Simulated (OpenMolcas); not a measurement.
# quartet CH2O−, step by step, part 2 of 2

OpenMolcas 26.06.

### Step 5. A single-point energy at SC-NEVPT2(3,3)/STO-3G (run 4)

Input file geom.xyz:

```xyz
4

C      0.036110    -0.032540    -0.180550
O      1.007360     0.694860     0.314680
H     -0.979250     0.436130    -0.296840
H     -0.064230    -1.098450     0.162710
```

Input file step4.input:

```
&GATEWAY
 BasLib=$CurrDir
 Coord=geom.xyz
 Basis=STO-3G
 Group=NoSym

&SEWARD

&RASSCF
 FileOrb=$CurrDir/step2.RasOrb
 Spin=4
 Nactel=3 0 0
 Inactive=7
 Ras2=3
 OrbListing=Nothing

&CASPT2
 SC-NEVPT2
 Frozen=2
```

The basis set STO-3G is read from a file made from the Basis Set Exchange's data (not shown).

Command:

```console
export MOLCAS_MEM=1860
pymolcas step4.input > step4.log
```

Standard output:

```text
--- Start Module: gateway ---

                                              &GATEWAY

                       available to each process: 1.9 GB of memory, 1 thread

 Basis Set     1 Label: C.STO-3G
 Basis set is read from library:.
 basistype.tbl is not found

 Basis Set     2 Label: O.STO-3G
 Basis set is read from library:.
 basistype.tbl is not found

 Basis Set     3 Label: H.STO-3G
 Basis set is read from library:.
 basistype.tbl is not found

++    Symmetry information:
      ---------------------

                    Character Table for C1

                             E
                    a        1  x, y, xy, Rz, z, xz, Ry, yz, Rx, I
--

++    Basis set information:
      ----------------------

      Basis set label: C.STO-3G.........

      Electronic valence basis set:
      ------------------
      Associated Effective Charge   6.000000 au
      Associated Actual Charge      6.000000 au
      Nuclear Model: Point charge

      Shell  nPrim  nBasis  Cartesian Spherical Contaminant
         s       6       2        X
         p       3       1        X

      Basis set label: O.STO-3G.........

      Electronic valence basis set:
      ------------------
      Associated Effective Charge   8.000000 au
      Associated Actual Charge      8.000000 au
      Nuclear Model: Point charge

      Shell  nPrim  nBasis  Cartesian Spherical Contaminant
         s       6       2        X
         p       3       1        X

      Basis set label: H.STO-3G.........

      Electronic valence basis set:
      ------------------
      Associated Effective Charge   1.000000 au
      Associated Actual Charge      1.000000 au
      Nuclear Model: Point charge

      Shell  nPrim  nBasis  Cartesian Spherical Contaminant
         s       3       1        X
--

++    Molecular structure info:
      -------------------------

                    ************************************************
                    **** Cartesian Coordinates / bohr, angstrom ****
                    ************************************************

     Center  Label                x              y              z                     x              y              z
        1      C1               0.068238      -0.061492      -0.341190              0.036110      -0.032540      -0.180550
        2      O2               1.903635       1.313095       0.594659              1.007360       0.694860       0.314680
        3      H3              -1.850514       0.824166      -0.560946             -0.979250       0.436130      -0.296840
        4      H4              -0.121377      -2.075770       0.307477             -0.064230      -1.098450       0.162710

                    ***************************************
                    *    InterNuclear Distances / bohr    *
                    ***************************************

               1 C1            2 O2            3 H3            4 H4
    1 C1       0.000000
    2 O2       2.476688        0.000000
    3 H3       2.124687        3.958296        0.000000
    4 H4       2.124627        3.958226        3.486216        0.000000

                    *******************************************
                    *    InterNuclear Distances / angstrom    *
                    *******************************************

               1 C1            2 O2            3 H3            4 H4
    1 C1       0.000000
    2 O2       1.310607        0.000000
    3 H3       1.124336        2.094640        0.000000
    4 H4       1.124304        2.094603        1.844826        0.000000

                    **************************************
                    *    Valence Bond Angles / degree    *
                    **************************************
                          Atom centers                 Phi
                      2 O2       1 C1       3 H3       118.49
                      2 O2       1 C1       4 H4       118.49
                      3 H3       1 C1       4 H4       110.25
--

            Nuclear Potential Energy             29.35771711 au

--- Stop Module: gateway /rc=_RC_ALL_IS_WELL_ ---

--- Start Module: seward ---

                                              &SEWARD

                       available to each process: 1.9 GB of memory, 1 thread

               SEWARD will generate:
                  Multipole Moment integrals up to order  2
                  Kinetic Energy integrals
                  Nuclear Attraction integrals (point charge)
                  One-Electron Hamiltonian integrals
                  Velocity integrals
                  Orbital angular momentum around (  0.9757   0.6332   0.1720 )
                  Velocity quadrupole around (  0.9757   0.6332   0.1720 )
                  Two-Electron Repulsion integrals

                   Integrals are discarded if absolute value <: 1.00E-14
                   Integral cutoff threshold is set to       <: 1.00E-16

            Nuclear Potential Energy             29.35771711 au

      Basis set specifications :
      Symmetry species         a
      Basis functions           12

--- Stop Module: seward /rc=_RC_ALL_IS_WELL_ ---

--- Start Module: rasscf ---

                                              &RASSCF

                       available to each process: 1.9 GB of memory, 1 thread

      Header of the ONEINT file:
      --------------------------

      OrdInt status: non-squared

      Cartesian coordinates in angstrom:
      -----------------------------------------------------
      No.  Label        X            Y            Z
      -----------------------------------------------------
       1   C1         0.03611000  -0.03254000  -0.18055000
       2   O2         1.00736000   0.69486000   0.31468000
       3   H3        -0.97925000   0.43613000  -0.29684000
       4   H4        -0.06423000  -1.09845000   0.16271000
      -----------------------------------------------------
      Nuclear repulsion energy =   29.35771711

++    Wave function specifications:
      -----------------------------

      Number of closed shell electrons          14
      Number of electrons in active shells       3
      Max number of holes in RAS1 space          0
      Max nr of electrons in RAS3 space          0
      Number of inactive orbitals                7
      Number of active orbitals                  3
      Number of secondary orbitals               2
      Spin quantum number                      1.5
      State symmetry                             1
--

++    Orbital specifications:
      -----------------------

      Symmetry species                           1
                                                 a
      Frozen orbitals                            0
      Inactive orbitals                          7
      Active orbitals                            3
      RAS1 orbitals                              0
      RAS2 orbitals                              3
      RAS3 orbitals                              0
      Secondary orbitals                         2
      Deleted orbitals                           0
      Number of basis functions                 12
--

++    CI expansion specifications:
      ----------------------------

      Number of CSFs                             1
      Number of determinants                     1
      Number of root(s) required                 1
      Root chosen for geometry opt.              1
      CI root used                               1

      highest root included in the CI            1
      max. size of the explicit Hamiltonian      1
--

++    Optimization specifications:
      ----------------------------

      RASSCF algorithm: Conventional
      Maximum number of macro iterations       200
      Maximum number of SX iterations          100
      Threshold for RASSCF energy            1.000E-08
      Threshold for max MO rotation          1.000E-01
      Threshold for max BLB element          1.000E-04
      Level shift parameter                  5.000E-01
      Make Quasi-Newton update
--

      The MO-coefficients are taken from the file:
      step2.RasOrb
      Title: RASSCF average (pseudo-natural) orbitals

      Total molecular charge   -1.00

      ************************************************************************************************************************
      *                                            Wave function control section                                             *
      ************************************************************************************************************************

                                         RASSCF iterations: Energy and convergence statistics
                                         ----------------------------------------------------

          iter iter root      energy       change     param      element    value   shift minimum  type update hh:mm:ss
 Nr of preliminary CI iterations:   1
        1   1    3    1  -111.71001521    0.00E+00  -3.20E-05    5  12 1 -3.04E-05   0.26   0.00    SX    NO    0:00:00
        2   1    3    1  -111.71001521   -2.66E-09  -2.99E-05    7   8 1 -1.89E-05   0.26   0.00    SX    NO    0:00:00
        3   1    3    1  -111.71001522   -1.57E-09  -2.80E-05    7   8 1 -1.77E-05   0.26   0.00    SX    NO    0:00:00
        4   1    3    1  -111.71001522   -1.23E-09  -2.62E-05    7   8 1 -1.65E-05   0.26   0.00    SX    NO    0:00:00
      Convergence after  4 iterations
        5   1    3    1  -111.71001522   -1.05E-09  -2.62E-05    7   8 1 -1.54E-05   0.26   0.00    SX    NO    0:00:00

      ************************************************************************************************************************
                                                      Wave function printout:
                       occupation of active orbitals, and spin coupling of open shells (u,d: Spin up or down)
      ************************************************************************************************************************

      Note: transformation to natural orbitals
      has been made, which may change the order of the CSFs.

      printout of CI-coefficients larger than  0.05 for root  1
      energy=    -111.710015
      conf/sym  111     Coeff  Weight
             1  uuu   1.00000 1.00000

      Natural orbitals and occupation numbers for root  1
      sym 1:   1.000000   1.000000   1.000000

      ************************************************************************************************************************
      *                                                    Final results                                                     *
      ************************************************************************************************************************

++    Final optimization conditions:
      ------------------------------

      Average CI energy                            -111.71001522
      RASSCF energy for state  1                   -111.71001522
      Super-CI energy                                -0.00000000
      RASSCF energy change                           -0.00000000
      Max change in MO coefficients               2.157E-05
      Max non-diagonal density matrix element    -2.619E-05
      Maximum BLB matrix element                 -1.545E-05
      (orbital pair   7,   8 in symmetry   1)
      Norm of electronic gradient            1.742E-05
--

      Final state energy(ies):
      ------------------------

::    RASSCF root number  1 Total energy:   -111.71001522
      Von Neumann Entropy (Root   1) =  1.50000

      Mulliken population analysis for root number:  1
      -----------------------------------------------

++    Molecular charges:
      ------------------

      Mulliken charges per centre
      ---------------------------

                C1      O2      H3      H4
      Total    6.1941  8.2865  1.2602  1.2591

      N-E     -0.1941 -0.2865 -0.2602 -0.2591

      Total electronic charge=   17.000000

      Total            charge=   -1.000000
--

      Expectation values of various properties for root number:  1
      -----------------------------------------------------------

++    Molecular properties:
      ---------------------

      Charge (e):
                      =   -1.0000
      Dipole Moment (debye):
      Origin of the operator (angstrom)=    0.5163    0.3351    0.0910
                   X=  2.7755E+00               Y=  1.7193E+00               Z=  2.5335E-01           Total=  3.2747E+00
      Center of Charge (angstrom)
                     X=   -0.06155346               Y=   -0.02285527               Z=    0.03827269
      Quadrupole Moment (debye*angstrom):
      Origin of the operator (angstrom)=    0.5163    0.3351    0.0910
                  XX= -1.6562E+01              XY= -1.9396E+00              XZ= -1.1962E+00              YY= -1.5113E+01
                  YZ= -2.4966E-01              ZZ= -1.2349E+01
      In traceless form (debye*angstrom)
                  XX= -2.8306E+00              XY= -2.9094E+00              XZ= -1.7944E+00              YY= -6.5811E-01
                  YZ= -3.7449E-01              ZZ=  3.4887E+00
--

      Mulliken spin population analysis for root number:  1
      ---------------------------------------------------

++    Molecular charges:
      ------------------

      Mulliken spin population per centre
      ---------------------------

                C1      O2      H3      H4
      Total    1.3642  1.1054  0.2664  0.2639

      Total electronic spin=    3.000000
--

      Average orbitals are written to the RASORB file
      Natural orbitals for root   1 are written to the RASORB.1 file
      Spin density orbitals for root   1 are written to the SPDORB.1 file

--- Stop Module: rasscf /rc=_RC_ALL_IS_WELL_ ---

--- Start Module: caspt2 ---

                                              &CASPT2

                       available to each process: 1.9 GB of memory, 1 thread

 ###############################################################################
 ###    WARNING: User changed nr of frozen orbitals.                         ###
 ###############################################################################

++    Wave function specifications:
      -----------------------------

      Number of closed shell electrons          10
      Number of electrons in active shells       3
      Max number of holes in RAS1 space          0
      Max number of electrons in RAS3 space      0
      Number of inactive orbitals                5
      Number of active orbitals                  3
      Number of secondary orbitals               2
      Spin quantum number                      1.5
      State symmetry                             1
      Number of CSFs                             1
      Number of CASSCF root(s) available         1
      NEVPT2 state passed to geometry opt.       1
      A file JOBMIX will be created
      This is a high spin open shell RHF reference function
--

++    Orbital specifications:
      -----------------------

      Symmetry species                           1
                                                 a
      Frozen orbitals                            2
      Inactive orbitals                          5
      Active orbitals                            3
      Secondary orbitals                         2
      Deleted orbitals                           0
      Number of basis functions                 12
--

++    NEVPT2 specifications:
      ----------------------

      Type of calculation                        SS-NEVPT2
      Internal contraction for energies          partially and strongly contracted
                                                 (PC-NEVPT2 and SC-NEVPT2)
      Denominator threshold for SC-NEVPT2        1.00E-09
      Fock operator                              state-specific
      0th-order Hamiltonian                      DYALL
      IPEA shift                                 0.00
      Real shift                                 0.00
      Imaginary shift                            0.00
      The input orbitals will be transformed to quasi-canonical
--

--------------------------------------------------------------------------------
 Estimated memory requirements:
  POLY3 :                   250087
  RHS:                      250848
  SIGMA :                   250720
  PRPCTL:                        0
 Available workspace:    232491965

++ NEVPT2 computation for group   1

********************************************************************************
 Multi-State initialization phase begins for group   1
--------------------------------------------------------------------------------
********************************************************************************
 Compute H0 matrices for state    1
--------------------------------------------------------------------------------
--------------------------------------------------------------------------------
 H0 matrices have been computed.

********************************************************************************
  NEVPT2 EQUATION SOLUTION
--------------------------------------------------------------------------------
 ###############################################################################
 ###    Location: AixRd                                                      ###
 ###    File: LUCIEX                                                         ###
 ###    Premature abort while reading buffer from disk                       ###
 ###    End of file reached                                                  ###
 ###############################################################################

--- Stop Module: caspt2 /rc=-6 ---

.########################.
.# Non-zero return code #.
.########################.

    Timing: Wall=1.25 User=0.98 System=0.27
```

It took 1.4 s on 1 thread of Arm Neoverse V2, shared host; peak memory 0.37 GiB.

The program stopped with an error.

### Step 6. A single-point energy at MRCI(3,3)/STO-3G (run 5)

geom.xyz is that of step 5.

Input file step5.inp:

```
* CH2O MRCI

&GATEWAY
 BasLib=$CurrDir
 Coord=geom.xyz
 Basis=STO-3G
 Group=NoSym

&SEWARD

&RASSCF
 FileOrb=$CurrDir/step2.RasOrb
 Spin=4
 Nactel=3 0 0
 Inactive=7
 Ras2=3
 OrbListing=Nothing

&MOTRA
 LumOrb
 Frozen=2

&GUGA
 Electrons=13
 Spin=4
 Inactive=5
 Active=3
 CIAll=1

&MRCI
 SDCI
```

The basis set STO-3G is read from a file made from the Basis Set Exchange's data (not shown).

Command:

```console
export MOLCAS_MEM=1860
pymolcas step5.inp > step5.log
```

Standard output, cut to the lines that bear on the results:

```text
--- Start Module: gateway ---
[...]
--- Stop Module: gateway /rc=_RC_ALL_IS_WELL_ ---
[...]
      Basis functions           12
[...]
      Number of active orbitals                  3
[...]
      Spin quantum number                      1.5
[...]
      Active orbitals                            3
[...]
      Number of CSFs                             1
[...]
      Number of root(s) required                 1
[...]
      Convergence after  4 iterations
[...]
      printout of CI-coefficients larger than  0.05 for root  1
      energy=    -111.710015
      conf/sym  111     Coeff  Weight
             1  uuu   1.00000 1.00000
      Natural orbitals and occupation numbers for root  1
      sym 1:   1.000000   1.000000   1.000000
      ************************************************************************************************************************
      *                                                    Final results                                                     *
[...]
::    RASSCF root number  1 Total energy:   -111.71001522
[...]
      Dipole Moment (debye):
      Origin of the operator (angstrom)=    0.5163    0.3351    0.0910
                   X=  2.7755E+00               Y=  1.7193E+00               Z=  2.5335E-01           Total=  3.2747E+00
      Center of Charge (angstrom)
[...]
      *** WARNING: Default frozen orbitals is overwritten by user input.
      *** Default values:   2
[...]
--- Start Module: guga ---
[...]
--- Stop Module: guga /rc=_RC_ALL_IS_WELL_ ---
--- Start Module: mrci ---
[...]
       (But an ACPF correction will be computed)
       USE THE DEFAULT ACPF G-VALUE GFAC=  0.15384615384615385
[...]
                      CI ENERGY:  -111.78599021
[...]
                ACPF CORRECTION:    -0.00534641
[...]
      Total electronic charge=   17.000000
      Total            charge=   -1.000000
[...]
     ACPF CORRECTION:     -0.00534641
[...]
  CI State   1     Total energy:   -111.78599021     QDav:     -0.00640038     QACPF:     -0.00534641
[...]
--- Stop Module: mrci /rc=_RC_ALL_IS_WELL_ ---
[...]
```

Run time: 1.5 s. Hardware: 1 thread of Arm Neoverse V2, shared host; peak memory 0.37 GiB.

### Step 7. What came out

The summary covers parts 1 to 2.

| quantity | value |
| --- | --- |
| run 1, UHF/STO-3G: total energy | -111.71562 Eh |
| run 1, UHF/STO-3G: HOMO energy (highest over α and β) | 15.73 eV |
| run 1, UHF/STO-3G: LUMO energy (lowest over α and β) | 17.97 eV |
| run 1, UHF/STO-3G: ⟨S²⟩ | 3.768 |
| run 2, CASSCF(3,3)/STO-3G: total energy | -111.71002 Eh |
| run 3, CASPT2(3,3)/STO-3G: total energy | -111.76412 Eh |
| run 5, MRCI(3,3)/STO-3G: total energy | -111.78599 Eh |
| run 4, SC-NEVPT2(3,3)/STO-3G | no result (crashed) |

**Reading.** The HOMO (run 1, UHF/STO-3G) lies at positive energy, 15.73 eV: the electron is unbound at this level or held by a compact basis; values depend on the basis. 1 of the 5 runs did not end normally.
